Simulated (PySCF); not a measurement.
C4H6, triplet, at a GFN2-xTB geometry (a higher spin typed on purpose: for a closed-shell molecule this is an excited state). Base run: BLYP/6-31G (PySCF).

Geometry (Å):
```xyz
10

C      1.7546     0.2638    -0.6766
C      0.6501    -0.0605     0.1778
C     -0.6870     0.0565    -0.1679
C     -1.7277    -0.2576     0.6606
H      2.1948     1.2462    -0.6724
H      2.2086    -0.4794    -1.3095
H      0.8721    -0.4284     1.1791
H     -0.9113     0.4219    -1.1624
H     -2.7488    -0.1491     0.3446
H     -1.5553    -0.6243     1.6575
```
Charge 0, spin multiplicity 3.
Orbitals are unrestricted.
All else is at PySCF's defaults.
Base energy -155.78263 Eh.

Each row names what was changed in the base input (with any setting that the change needs).

```csv
change,ΔE vs base (eV),outcome
base,0.00,converged
charge = 0; multiplicity = 7; reference = restricted open-shell,-,not converged
charge = 2; multiplicity = 3; reference = restricted open-shell,-,not converged
charge = 0; multiplicity = 1,-,not converged
charge = -1; multiplicity = 2,-,not converged
charge = 1; multiplicity = 2; reference = restricted open-shell,-,not converged
reference = restricted open-shell,0.05,converged
charge = 1; multiplicity = 2,-,not converged
charge = 0; multiplicity = 7,16.91,converged
charge = 1; multiplicity = 4,___,converged
charge = 2; multiplicity = 3,-,not converged
charge = 0; multiplicity = 5,6.37,converged
```

Task: Some entries are withheld; supply them.

Result: 
- charge = 1; multiplicity = 4, ΔE vs base (eV): 10.10

Open shells are given as the SCF converged; they aren't shown to be the lowest states, and a large step between rows can be another state.

All states are at the same geometry, so the differences are vertical. Another spin state of an ion may lie lower. Anions depend strongly on diffuse functions, and one that lies above the neutral species isn't bound at this level. A row whose <S^2> is well above S(S+1) is a mixture of spin states.
